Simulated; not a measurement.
Zinc-blende HgS (metastable phase), treated with PBEsol+SOC (PAW).

Numerical settings: plane-wave cutoff 520 eV, 10×10×10 k mesh, Fermi–Dirac smearing 0.01 eV, PAW data made under PBE.

Properties against volume:

```tsv
V (Å³/atom)	P (GPa)	direct gap at Γ (eV)
23.564	4.48	0.128
24.066	2.81	0.122
24.567	1.32	0.117
25.068	0.00	0.111
25.570	-1.17	0.106
26.071	-2.22	0.100
26.573	-3.14	0.095
```

The fundamental gap (0.04 eV at the equilibrium volume, with added k points) lies elsewhere than Γ–Γ.
